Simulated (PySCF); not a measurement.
Compound: lactonitrile, C3H5NO.
Geometry (PBE0-D3(BJ)/def2-SVP, Å), atoms numbered from 1 in this order:
```xyz
10
C3H5NO angstrom
C     -1.062   -0.271   -0.123
C      0.333   -0.036    0.442
O      0.540    1.278    0.869
C      1.365   -0.453   -0.533
N      2.166   -0.743   -1.316
H     -1.217    0.326   -1.035
H     -1.807    0.029    0.627
H     -1.218   -1.329   -0.379
H      0.474   -0.667    1.335
H      0.427    1.866    0.112
```

Computed at PBE0/pcSseg-1 (PySCF, non-relativistic), with Q(17O) = −0.0256 b, Q(14N) = 0.02044 b: O3, 17O (I = 5/2): χzz = 12.02 MHz, η = 0.922; N5, 14N (I = 1): χzz = -4.651 MHz, η = 0.111.

**Question.** Find the zero-field quadrupole resonance frequencies of 17O at O3.

**Answer.** From the eigenvalues of H = χ/[4I(2I − 1)] × [3Iz² − I(I + 1) + η(Ix² − Iy²)], steps between neighbouring levels, labelled as for η = 0: ±1/2↔±3/2 3.018 MHz, ±3/2↔±5/2 3.219 MHz (alcohol oxygen).

**Question.** Where would the pure quadrupole (NQR) lines of 14N at N5 fall for the rigid, isolated species?

**Answer.** From ν± = (3/4)|χ|(1 ± η/3) and ν0 = |χ|η/2: ν+ 3.617 MHz, ν− 3.359 MHz, ν0 0.258 MHz (nitrile nitrogen).

In a crystal, neighbours and librations shift these lines. These gradients aren't converged with respect to the basis.

These values come from a run that also computed NMR shieldings. Time: 9.8 s wall (grids of density and orbitals included); peak memory 0.52 GiB. Hardware: Arm Neoverse V1, one thread, on a shared host.

One conformer stands for the species.
